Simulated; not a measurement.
# [OF2]+ (SMILES F[O+]F) at RPA@PBE0/cc-pVTZ

What is the energy change on altering one bond length of [OF2]+ at RPA@PBE0/cc-pVTZ? 

Program for the calculation: unnamed code.

4 further runs of the same task are left out: 4 that didn't finish.

## 1. The molecule

[OF2]+ has 3 atoms, charge +1, and is taken as a doublet. As SMILES, `F[O+]F`. The coordinates come from a PBE0-D4/def2-TZVP relaxation.

Bond lengths: F1–O2 1.297 Å, O2–F3 1.297 Å. Angles: F1–O2–F3 108.0°.

## 2. A single-point energy at RPA@PBE0/cc-pVTZ

The input, in.yaml:

```yaml
crystal:
  periodic: [false, false, false]
  atoms:
    - {symbol: F, position_ang: [0.920200, -0.309010, 0.473410]}
    - {symbol: O, position_ang: [0.000640, 0.505210, 0.055670]}
    - {symbol: F, position_ang: [-0.920840, -0.196190, -0.529090]}
basis:
  gaussian: {orbitals: cc-pVTZ}
hamiltonian: {xc: {name: PBE0}}
total_charge: 1
magnetization: {spin_polarized: true, initial_magnetization: 1}
accuracy: high
correlation: {method: rpa, frozen_orbitals: {F: 1, O: 1}}
```

Launch:

```sh
dft run in.yaml --threads 1 --pin off --max-ram 3480MiB --events-out events.jsonl --progress --plain --runs-dir runs
```

The log of the run:

```text
Warning: RAYON_NUM_THREADS=1 ignored (pool sized by the plan → 1); use --threads N
Functional definition: PBE0
  name "PBE0"
  parameter a = 0.25
  parameter kappa = 0.804
  parameter beta = 0.06672455060314922
  exchange = (1 - a)*pbe_x(kappa = kappa, mu = beta*pi^2/3) + a*exact_x
  correlation = pbe_c(beta = beta)
1483 factors; integrals over basis functions are off by at most 2.4e-9 eV
mean field evaluation 1: about -7453.5254 eV, gradient 3.7e1 eV
mean field evaluation 2: about -7453.6864 eV, gradient 3.7e1 eV
mean field evaluation 4: about -7456.4657 eV, gradient 1.0e1 eV
mean field evaluation 8: about -7456.7893 eV, gradient 1.7e-1 eV
mean field evaluation 16: about -7456.7895 eV, gradient 8.4e-5 eV
mean field -7456.78952477 eV, -274.0319606419 hartree, gradient 6.2e-8 eV, S^2 0.753555; 0 other end points of the search recorded, 0 dependent functions left out
3 core orbitals not correlated: weight in the atoms' cores, before any rotation towards them, 1.000 or more for the frozen orbitals, at most 0.000 for the correlated occupied ones
reference -7430.59310404 eV, -273.0692599364 hartree; 10, 9 occupied and 77, 78 virtual orbitals, 1483 factors
Total energy: -7458.74129112 eV, -274.1036867323 hartree
```

It took 8.4 s on 1 thread of Arm Neoverse V1, shared host; peak memory 0.26 GiB.

## 3. The distorted shape at the same level

The input, job.yaml:

```yaml
crystal:
  periodic: [false, false, false]
  atoms:
    - {symbol: F, position_ang: [2.023662, -1.286065, 0.974693]}
    - {symbol: O, position_ang: [0.000640, 0.505210, 0.055670]}
    - {symbol: F, position_ang: [-0.920840, -0.196190, -0.529090]}
basis:
  gaussian:
    orbitals: cc-pVTZ
total_charge: 1
magnetization:
  spin_polarized: true
  initial_magnetization: 1
hamiltonian:
  xc: pbe0
correlation:
  method: rpa
  frozen_orbitals: {F: 1, O: 1}
accuracy: high
```

Launch:

```sh
dft run job.yaml --threads 1 --pin off --max-ram 3480MiB --events-out events.jsonl --progress --plain --runs-dir runs
```

The log of the run:

```text
Warning: RAYON_NUM_THREADS=1 ignored (pool sized by the plan → 1); use --threads N
Functional definition: PBE0
  name "PBE0"
  parameter a = 0.25
  parameter kappa = 0.804
  parameter beta = 0.06672455060314922
  exchange = (1 - a)*pbe_x(kappa = kappa, mu = beta*pi^2/3) + a*exact_x
  correlation = pbe_c(beta = beta)
1260 factors; integrals over basis functions are off by at most 6.0e-9 eV
mean field evaluation 1: about -7425.2879 eV, gradient 6.8e1 eV
mean field evaluation 2: about -7425.3818 eV, gradient 6.8e1 eV
mean field evaluation 4: about -7392.1160 eV, gradient 9.6e1 eV
mean field evaluation 8: about -7452.0769 eV, gradient 4.9e0 eV
mean field evaluation 16: about -7454.5688 eV, gradient 2.1e0 eV
mean field evaluation 32: about -7454.8928 eV, gradient 5.5e-2 eV
mean field evaluation 64: about -7455.0975 eV, gradient 2.1e-1 eV
mean field evaluation 96: about -7455.2978 eV, gradient 1.8e0 eV
mean field evaluation 128: about -7455.3006 eV, gradient 2.0e-2 eV
mean field evaluation 160: about -7455.3008 eV, gradient 2.7e-7 eV
mean field evaluation 192: about -7454.8928 eV, gradient 6.8e-2 eV
mean field evaluation 224: about -7455.3042 eV, gradient 8.4e-4 eV
mean field evaluation 256: about -7455.2303 eV, gradient 1.2e0 eV
mean field evaluation 288: about -7322.6633 eV, gradient 1.1e2 eV
mean field -7455.30417931 eV, -273.9773752028 hartree, gradient 1.4e-8 eV, S^2 1.758700; 13 other end points of the search recorded, 0 dependent functions left out
3 core orbitals not correlated: weight in the atoms' cores, before any rotation towards them, 1.000 or more for the frozen orbitals, at most 0.000 for the correlated occupied ones
reference -7431.61523654 eV, -273.1068226131 hartree; 10, 9 occupied and 77, 78 virtual orbitals, 1260 factors
Total energy: -7457.64445045 eV, -274.0633785812 hartree
```

Run time: 2 min. Hardware: 1 thread of Arm Neoverse V1, shared host; peak memory 0.28 GiB.

## 4. Results

At RPA@PBE0/cc-pVTZ, 3 core orbitals frozen:

| quantity | value |
| --- | --- |
| first shape: total energy | -274.10369 Eh |
| first shape: RPA correlation energy (valence) | -1034.4 mEh |
| first shape: ⟨S²⟩ of the reference determinant | 0.754 |
| distorted shape: total energy | -274.06338 Eh |
| distorted shape: RPA correlation energy (valence) | -956.6 mEh |
| distorted shape: ⟨S²⟩ of the reference determinant | 1.759 |
| energy change with the F1–O2 bond stretched from 1.297 to 2.854 Å | 1.097 eV |

With the F1–O2 bond stretched from 1.297 to 2.854 Å the energy rises by 1.10 eV (25 kcal/mol). The first shape isn't relaxed at this level, so the change isn't measured from a minimum. ⟨S²⟩ (distorted shape) is 1.76 where a pure doublet has 0.75: the reference is spin-contaminated.
